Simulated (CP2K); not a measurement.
# C4H6O2 (SMILES C=CC(=O)OC): PM6, part 2 of 2

CP2K 2026.2.

### 3 The distorted shape

The input, run.inp:

```
&FORCE_EVAL
 METHOD Quickstep
 &DFT
  &QS
   METHOD PM6
   EPS_DEFAULT 1.0E-10
   &SE
    &COULOMB
     CUTOFF [angstrom] 50
     RC_RANGE [angstrom] 0
    &END
    &EXCHANGE
     CUTOFF [angstrom] 50
     RC_RANGE [angstrom] 0
    &END
   &END
  &END
  &POISSON
   PERIODIC NONE
   POISSON_SOLVER ANALYTIC
  &END
  &SCF
   SCF_GUESS ATOMIC
   EPS_SCF 1.0E-06
   MAX_SCF 50
   &OT
    MINIMIZER DIIS
    PRECONDITIONER FULL_ALL
   &END
   &OUTER_SCF
    EPS_SCF 1.0E-06
    MAX_SCF 8
   &END
  &END
  &PRINT
   &MOMENTS
    PERIODIC F
    REFERENCE COM
    MAX_MOMENT 1
   &END
   &MO_CUBES
    NLUMO 1
    NHOMO -1
    WRITE_CUBE F
   &END
   &HIRSHFELD OFF
   &END
  &END
 &END
 &SUBSYS
  &CELL
   ABC 13.7 12.1 10
   PERIODIC NONE
  &END
  &COORD
   C      4.561950     7.227000     5.177450
   C      5.852350     7.122100     5.461650
   C      6.618050     5.927000     5.048350
   O      6.111124     4.840123     4.357767
   O      7.897950     6.027800     5.434950
   C      8.723350     4.923700     5.083950
   H      4.057850     6.432900     4.637650
   H      3.984750     8.094900     5.471950
   H      6.394250     7.891700     5.998850
   H      8.748650     4.792300     4.001150
   H      9.715250     5.160200     5.462550
   H      8.349450     4.005100     5.538750
  &END
 &END
&END

&GLOBAL
 PROJECT_NAME run
 RUN_TYPE ENERGY
 PRINT_LEVEL MEDIUM
&END
```

Command:

```console
$ OMP_NUM_THREADS=1 cp2k.psmp run.inp > run.out
```

Log:

```text
CP2K| version string:                                       CP2K version 2026.2
 CP2K| Input file name                                                   run.inp

 GLOBAL| Basis set file name                                           BASIS_SET
 GLOBAL| Potential file name                                           POTENTIAL
 GLOBAL| Coordinate file name                                      __STD_INPUT__
 GLOBAL| Method name                                                        CP2K
 GLOBAL| Project name                                                        run
 GLOBAL| Run type                                                         ENERGY
 GLOBAL| FFT library                                                       FFTW3
 GLOBAL| Diagonalization library                                       ScaLAPACK
 GLOBAL| Global print level                                               MEDIUM
 GLOBAL| Total number of message passing processes                             1
 GLOBAL| Number of threads for this process                                    1
 GLOBAL| CPU model name                                                  UNKNOWN

 CELL| Volume [angstrom^3]:                                          1657.700000
 CELL| Vector a [angstrom]:      13.700     0.000     0.000   |a| =    13.700000
 CELL| Vector b [angstrom]:       0.000    12.100     0.000   |b| =    12.100000
 CELL| Vector c [angstrom]:       0.000     0.000    10.000   |c| =    10.000000
 CELL| Angle (b,c), alpha [degree]:                                    90.000000
 CELL| Angle (a,c), beta  [degree]:                                    90.000000
 CELL| Angle (a,b), gamma [degree]:                                    90.000000
 CELL| Numerically orthorhombic:                                             YES
 CELL| Periodicity                                                          NONE

 GENERATE|  Preliminary Number of Bonds generated:                             0
 GENERATE|  Achieved consistency in connectivity generation.

                                   2008 - 2015

 SEMIEMPIRICAL|                             Coulomb Integral cutoff/taper values
 SEMIEMPIRICAL| Cutoff [a.u.]                                             94.486
 SEMIEMPIRICAL| Taper  [a.u.]                                             94.486
 SEMIEMPIRICAL| Range  [a.u.]                                              0.000

 SEMIEMPIRICAL|                            Exchange Integral cutoff/taper values
 SEMIEMPIRICAL| Cutoff [a.u.]                                             94.486
 SEMIEMPIRICAL| Taper  [a.u.]                                             94.486
 SEMIEMPIRICAL| Range  [a.u.]                                              0.000

 ATOMIC KIND INFORMATION

  1. Atomic kind: C                                     Number of atoms:       4

     Orbital Basis Set                                             Carbon_STO-6G

       Number of orbital shell sets:                                           2
       Number of orbital shells:                                               2
       Number of primitive Cartesian functions:                               12
       Number of Cartesian basis functions:                                    4
       Number of spherical basis functions:                                    4
       Norm type:                                                              2

     AE Potential information for                                         Carbon
       Gaussian exponent of the core charge distribution:               3.373250
       Electronic configuration (s p d ...):                       2   2   0   0

  2. Atomic kind: O                                     Number of atoms:       2

     Orbital Basis Set                                             Oxygen_STO-6G

       Number of orbital shell sets:                                           2
       Number of orbital shells:                                               2
       Number of primitive Cartesian functions:                               12
       Number of Cartesian basis functions:                                    4
       Number of spherical basis functions:                                    4
       Norm type:                                                              2

     AE Potential information for                                         Oxygen
       Gaussian exponent of the core charge distribution:               3.753049
       Electronic configuration (s p d ...):                       2   4   0   0

  3. Atomic kind: H                                     Number of atoms:       6

     Orbital Basis Set                                           Hydrogen_STO-6G

       Number of orbital shell sets:                                           1
       Number of orbital shells:                                               1
       Number of primitive Cartesian functions:                                6
       Number of Cartesian basis functions:                                    1
       Number of spherical basis functions:                                    1
       Norm type:                                                              2

     AE Potential information for                                       Hydrogen
       Gaussian exponent of the core charge distribution:              12.500000
       Electronic configuration (s p d ...):                       1   0   0   0

 MOLECULE KIND INFORMATION

 All atoms are their own molecule, skipping detailed information

 TOTAL NUMBERS AND MAXIMUM NUMBERS

  Total number of            - Atomic kinds:                                   3
                             - Atoms:                                         12
                             - Shell sets:                                    18
                             - Shells:                                        18
                             - Primitive Cartesian functions:                108
                             - Cartesian basis functions:                     30
                             - Spherical basis functions:                     30

  Maximum angular momentum of the orbital basis functions:                     1

 MODULE QUICKSTEP: ATOMIC COORDINATES IN ANGSTROM

   Atom Kind Element         X             Y             Z       Z(eff)     Mass
      1    1 C     6      4.561950      7.227000      5.177450   4.0000  12.0107
      2    1 C     6      5.852350      7.122100      5.461650   4.0000  12.0107
      3    1 C     6      6.618050      5.927000      5.048350   4.0000  12.0107
      4    2 O     8      6.111124      4.840123      4.357767   6.0000  15.9994
      5    2 O     8      7.897950      6.027800      5.434950   6.0000  15.9994
      6    1 C     6      8.723350      4.923700      5.083950   4.0000  12.0107
[... 4 lines of this table left out ...]
     11    3 H     1      9.715250      5.160200      5.462550   1.0000   1.0079
     12    3 H     1      8.349450      4.005100      5.538750   1.0000   1.0079

 SCF PARAMETERS         Density guess:                                    ATOMIC
                        --------------------------------------------------------
                        max_scf:                                              50
                        max_scf_history:                                       0
                        max_diis:                                              4
                        --------------------------------------------------------
                        eps_scf:                                        1.00E-06
                        eps_scf_history:                                0.00E+00
                        eps_diis:                                       0.00E+00
                        eps_eigval:                                     1.00E-05
                        --------------------------------------------------------
                        level_shift [a.u.]:                             0.000000
                        --------------------------------------------------------
                        Outer loop SCF in use
                        No variables optimised in outer loop
                        eps_scf                                         1.00E-06
                        max_scf                                                8
                        No outer loop optimization
                        step_size                                       5.00E-01

 PW_GRID| Information for grid number                                          1
 PW_GRID| Cutoff [a.u.]                                                      1.0
 PW_GRID| spherical cutoff:                                                   NO
 PW_GRID|   Bounds   1             -6       5                Points:          12
 PW_GRID|   Bounds   2             -6       5                Points:          12
 PW_GRID|   Bounds   3             -4       4                Points:           9
 PW_GRID| Volume element (a.u.^3)   8.632         Volume (a.u.^3)     11186.7142
 PW_GRID| Grid span                                                    FULLSPACE

 POISSON| Solver                                                        ANALYTIC
 POISSON| Periodicity                                                       NONE

 Extrapolation method: initial_guess

 Number of electrons:                                                         34
 Number of occupied orbitals:                                                 17
 Number of molecular orbitals:                                                17

 Number of orbital functions:                                                 30
 Number of independent orbital functions:                                     30

 SCF WAVEFUNCTION OPTIMIZATION

  ----------------------------------- OT ---------------------------------------
  Minimizer      : DIIS                : direct inversion
                                         in the iterative subspace
                                         using   7 DIIS vectors
                                         safer DIIS on
  Preconditioner : FULL_ALL            : diagonalization, state selective
  Precond_solver : DEFAULT
  stepsize       :    0.15000000                  energy_gap     :    0.08000000
  eps_taylor     :   0.10000E-15                  max_taylor     :             4
  ----------------------------------- OT ---------------------------------------

  Step     Update method      Time    Convergence         Total energy    Change
  ------------------------------------------------------------------------------
     1 OT DIIS     0.15E+00    0.0     0.36864477       -35.2036792692 -3.52E+01
     2 OT DIIS     0.15E+00    0.0     0.20971966       -37.7749656231 -2.57E+00
     3 OT DIIS     0.15E+00    0.0     0.25085255       -39.0416484573 -1.27E+00
     4 OT DIIS     0.15E+00    0.0     0.20520372       -40.3569763207 -1.32E+00
     5 OT DIIS     0.15E+00    0.0     0.19278139       -40.6336088443 -2.77E-01
     6 OT SD       0.15E+00    0.0     0.22047437       -41.0057343802 -3.72E-01
[... 42 lines of this table left out ...]
    49 OT SD       0.15E+00    0.0     0.00126602       -42.3695213294 -1.05E-04
    50 OT DIIS     0.15E+00    0.0     0.00315883       -42.3695186625  2.67E-06

  Leaving inner SCF loop after reaching    50 steps.

  Core-core repulsion energy [eV]:                           2881.30253951845589
  Core Hamiltonian energy [eV]:                             -1890.09617750739244
  Two-electron integral energy [eV]:                        -4288.27919630729411
  Electronic energy [eV]:                                   -4034.23577566103904

  Total energy [eV]:                                        -1152.93323614258338

  Atomic reference energy [eV]:                              1150.90605198531853
  Heat of formation [kcal/mol]:                               -46.74798092650912

  outer SCF iter =    1 RMS gradient =   0.32E-02 energy =        -42.3695186625

  ----------------------------------- OT ---------------------------------------
  Minimizer      : DIIS                : direct inversion
                                         in the iterative subspace
                                         using   7 DIIS vectors
                                         safer DIIS on
  Preconditioner : FULL_ALL            : diagonalization, state selective
  Precond_solver : DEFAULT
  stepsize       :    0.15000000                  energy_gap     :    0.08000000
  eps_taylor     :   0.10000E-15                  max_taylor     :             4
  ----------------------------------- OT ---------------------------------------

  Step     Update method      Time    Convergence         Total energy    Change
  ------------------------------------------------------------------------------
     1 OT DIIS     0.15E+00    0.0     0.00403644       -42.3699102813 -3.92E-04
     2 OT DIIS     0.15E+00    0.0     0.00229028       -42.3708832183 -9.73E-04
     3 OT DIIS     0.15E+00    0.0     0.00049588       -42.3713644560 -4.81E-04
     4 OT DIIS     0.15E+00    0.0     0.00012170       -42.3713935446 -2.91E-05
     5 OT DIIS     0.15E+00    0.0     0.00003379       -42.3713954086 -1.86E-06
     6 OT DIIS     0.15E+00    0.0     0.00002156       -42.3713954892 -8.06E-08
     7 OT DIIS     0.15E+00    0.0     0.00000665       -42.3713955485 -5.93E-08
     8 OT DIIS     0.15E+00    0.0     0.00000206       -42.3713955542 -5.67E-09
     9 OT DIIS     0.15E+00    0.0     0.00000055       -42.3713955547 -5.42E-10

  *** SCF run converged in     9 steps ***

  Core-core repulsion energy [eV]:                           2881.30253951845589
  Core Hamiltonian energy [eV]:                             -1890.24452884570974
  Two-electron integral energy [eV]:                        -4288.08463929910067
  Electronic energy [eV]:                                   -4034.28684849526007

  Total energy [eV]:                                        -1152.98430897680419

  Atomic reference energy [eV]:                              1150.90605198531853
  Heat of formation [kcal/mol]:                               -47.92574855628011

  outer SCF iter =    2 RMS gradient =   0.55E-06 energy =        -42.3713955547
  outer SCF loop converged in   2 iterations or   59 steps

 POPULATION ANALYSIS

  # Atom   Element   Kind        Atomic population                    Net charge
       1      C         1                 4.157679                     -0.157679
       2      C         1                 4.293006                     -0.293006
       3      C         1                 3.402113                      0.597887
       6      C         1                 4.203114                     -0.203114
       4      O         2                 6.590022                     -0.590022
       5      O         2                 6.345166                     -0.345166
[... 4 lines of this table left out ...]
      11      H         3                 0.840700                      0.159300
      12      H         3                 0.841546                      0.158454
 # Total charge                          34.000000                     -0.000000

 SE_DIPOLE| Dipole type                                             non-periodic
 SE_DIPOLE| Moment [a.u.]          -0.39205874      -0.81619139      -0.52127821
 SE_DIPOLE| Moment [Debye]         -0.99651381      -2.07455139      -1.32495692
 SE_DIPOLE| Derivative [a.u.]       0.00000000       0.00000000       0.00000000

 *** WARNING in qs_scf_post_se.F:140 :: Printing of MO cube files not ***
 *** implemented for Semi-Empirical method.                           ***

 ENERGY| Total FORCE_EVAL ( QS ) energy [hartree]            -42.371395554695567

 MEMORY| Estimated peak process memory [MiB]                                 139

 -------------------------------------------------------------------------------
 ----                             MULTIGRID INFO                            ----
 -------------------------------------------------------------------------------
 total grid count     :           930              cutoff [a.u.]            1.00

 -------------------------------------------------------------------------------
 -                                                                             -
 -                                T I M I N G                                  -
 -                                                                             -
 -------------------------------------------------------------------------------
 SUBROUTINE                       CALLS  ASD         SELF TIME        TOTAL TIME
                                MAXIMUM       AVERAGE  MAXIMUM  AVERAGE  MAXIMUM
 CP2K                                 1  1.0    0.003    0.003    0.520    0.520
 qs_energies                          1  2.0    0.000    0.000    0.514    0.514
 scf_env_do_scf                       1  3.0    0.000    0.000    0.511    0.511
 scf_env_do_scf_inner_loop           59  4.0    0.004    0.004    0.499    0.499
 qs_scf_new_mos                      59  5.0    0.000    0.000    0.450    0.450
 qs_scf_loop_do_ot                   59  6.0    0.000    0.000    0.449    0.449
 ot_scf_mini                         59  7.0    0.001    0.001    0.428    0.428
 dbcsr_multiply_generic            1318 10.3    0.023    0.023    0.383    0.383
 ot_mini                             59  8.0    0.000    0.000    0.292    0.292
 qs_ot_get_derivative                59  9.0    0.000    0.000    0.225    0.225
 make_m2s                          2636 11.3    0.011    0.011    0.156    0.156
 qs_ot_get_derivative_diag           49 10.0    0.001    0.001    0.143    0.143
 multiply_cannon                   1318 11.3    0.066    0.066    0.110    0.110
 qs_ot_get_p                         61  7.9    0.000    0.000    0.102    0.102
 make_images                       2636 12.3    0.030    0.030    0.085    0.085
 -------------------------------------------------------------------------------

 -------------------------------------------------------------------------------
```

Wall time 0.77 s (1 thread of Arm Neoverse V1, shared host).

### 4 Outcome

The summary covers parts 1 to 2.

Level: PM6.

```
                                                         quantity           value
                                        first shape: total energy    -42.40332 Eh
                                       first shape: dipole moment          1.52 D
                                   first shape: heat of formation  -68.0 kcal/mol
                                    distorted shape: total energy    -42.37140 Eh
                                   distorted shape: dipole moment          2.66 D
                               distorted shape: heat of formation  -47.9 kcal/mol
energy change with the C3–O4 bond stretched from 1.203 to 1.384 Å        0.869 eV
```

In words: With the C3–O4 bond stretched from 1.203 to 1.384 Å the energy rises by 0.87 eV (83.8 kJ/mol). The first shape isn't relaxed at this level, so the change isn't measured from a minimum.
